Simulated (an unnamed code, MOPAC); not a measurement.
Molecule: CF₄, net charge 0, singlet state. SMILES: FC(F)(F)F
Geometry from a B3LYP-D3(BJ)/def2-TZVP (unnamed code) optimisation:
```
C
F 1 1.3260
F 1 1.3260 2 109.47
F 1 1.3260 2 109.47 3 120.00
F 1 1.3260 2 109.47 4 120.00
```
Charge 0, spin multiplicity 1.

Wanted: vertical ionisation energy to the doublet, in eV. Conventions: non-relativistic; 6-31G* and kin with 6d, 5d where marked; each state is the SCF solution reached for its charge and spin; frozen cores in correlated levels; UHF or UKS for open shells; no dispersion term unless named; spin-orbit terms left out. First-principles rows: single points at B3LYP-D3(BJ) geometries (unnamed code). Semi-empirical rows: differences of heats of formation at the shared geometry for vertical values.

```tsv
species	coefficient	E at MP2/6-31G* (unnamed code), Eh	E at PBE/def2-TZVPD (unnamed code), Eh	heat of formation at PM3 (MOPAC), kcal/mol
charge 1, doublet	+1	-435.83084	-436.74438	150.49
charge 0, singlet	-1	-436.44745	-437.27870	-224.69
```

 1 Eh = 27.2114 eV and 1 eV = 23.0605 kcal/mol.

Q: Work the quantity out at each level.

A: 
- MP2/6-31G*: the sum of coefficient times E is 0.61661 Eh, or 16.779 eV. Result: 16.78 eV.
- PBE/def2-TZVPD: the sum of coefficient times E is 0.53432 Eh, or 14.540 eV. Result: 14.54 eV.
- PM3: the sum of coefficient times heat of formation is 375.18 kcal/mol, or 16.27 eV.
